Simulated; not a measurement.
# How far each method lies from UCCSDT(Q) for SiGePH, quintet

Geometry: that of the SiGePH, triplet, kept fixed. The triplet lies 2.7 eV lower here.

```xyz
4

P     0.0000    0.7410    1.6295
Ge    0.0000    0.1568   -1.0065
Si    0.0000   -1.2857    0.7847
H     0.0000    1.7561    0.6015
```

Basis cc-pVDZ. Correlated methods freeze the noble-gas cores and the filled d shells of p-block atoms, which leaves 14 electrons in 44 orbitals. Prefix R: restricted or restricted open-shell reference; prefix U: unrestricted. No spin–orbit coupling is included, and no scalar relativity.

Full CI isn't at hand for all of this; UCCSDT(Q) serves as the reference, and is uncertain by the last step of the cluster series or more. The frozen core follows each run's orbitals, which can shift R against U totals by a few meV for light atoms and by up to 0.1 eV past Ca.

- UHF ⟨S²⟩: 6.075
- T1 diagnostic (RCCSD): 0.0295
- largest doubles amplitude (RCCSD): 0.049
- T1 diagnostic (UCCSD): 0.0244

```csv
level,E − E(UCCSDT(Q)) (kJ/mol),wall time
UHF,741.6,–
UMP2,154.5,–
UCCSD,38.2,–
UCCSD(T),8.0,34 s
UCCSDT,2.7,–
```

Run but not shown, since their state, orbitals or frozen core can't be matched to the reference's or they repeat it: RHF, RMP2, CISD, RCCSD, RCCSD(T), BCCD(T), RCCSDT, RCCSDT(Q).

Times hold each run's SCF and search for its determinant on a shared host, so for small cases they say little of a method's own cost; they ran on 1 thread of Arm Neoverse V2.
